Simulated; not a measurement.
Breaking the O1–H2 bond in H2O (SMILES O) (multiplicity 1 held, fragments rigid). Energies count from the point at 0.963 Å.
Geometry at that point (charge 0, multiplicity 1):
```xyz
3

O     -0.0006     0.1169     0.0000
H     -0.7628    -0.4711     0.0000
H      0.7672    -0.4639     0.0000
```

Unrestricted levels (U-) break spin symmetry where that is lower. Active spaces are followed from a long bond inwards. Curves can end on different states.

Cores are frozen in the correlated methods.

The values were computed with an electronic-structure code. Values without a source in brackets are computed.

Give the energy at R = 3.081 Å at the level FIC-MRCISD+Q on CASSCF(2,2)/cc-pVDZ.

113.5 kcal/mol

Give the energy at R = 3.081 Å at the level U-HF/cc-pVDZ.

83.5 kcal/mol

Give the energy at R = 3.081 Å at the level U-SCS-MP2/cc-pVDZ.

115.5 kcal/mol

Doubts at one or more of the structures used: a spin-contaminated determinant (U-HF/cc-pVDZ, U-SCS-MP2/cc-pVDZ).
